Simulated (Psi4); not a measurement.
C$_{2}$H$_{3}$O$_{2}$ (SMILES [CH2]OC=O), doublet, geometry from GFN2-xTB.

The Psi4 input:
```
memory 2 GB

molecule mol {
0 2
  C    -0.879281    0.003510    0.015641
  O    -0.818830   -1.011327    0.656700
  O     0.170849    0.700151   -0.446594
  H    -1.802591    0.513737   -0.288524
  C     1.414846    0.280287   -0.206134
  H     1.577655   -0.618866    0.359629
  H     2.195402    0.891757   -0.608989
}

set basis pcseg-1
set reference uks

energy('blyp')
print_variables()
```

Task: Give the <S^2> at the level BLYP/pcseg-1 (Psi4).

Result: 0.753

Task: Predict the nuclear repulsion energy from BLYP/pcseg-1.

Result: 115.3044 Eh

Task: Give the number of basis functions at the level BLYP/pcseg-1.

Result: 71

Task: Predict the total energy from BLYP/pcseg-1.

Result: -228.3097 Eh

These values belong to the state on which the SCF converged, which isn't shown to be the lowest.
